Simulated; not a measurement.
The gradient vanishes at this geometry of BeF2.

```xyz
3

Be    -0.0001    -0.0002    -0.0002
F      1.2632    -0.0945    -0.5560
F     -1.2631     0.0946     0.5562
```
Charge 0, spin multiplicity 1.

Q: Is this stationary point a minimum or a saddle point for frozen-core CCSD(T)/def2-TZVP, restricted? Give the evidence from the Hessian.

A: Minimum. Vibrational wavenumbers (cm⁻¹): 348, 348, 719, 1561. No other multiplicity that converged ends lower. Frozen core orbitals: 2, fewer than the noble-gas cores hold.
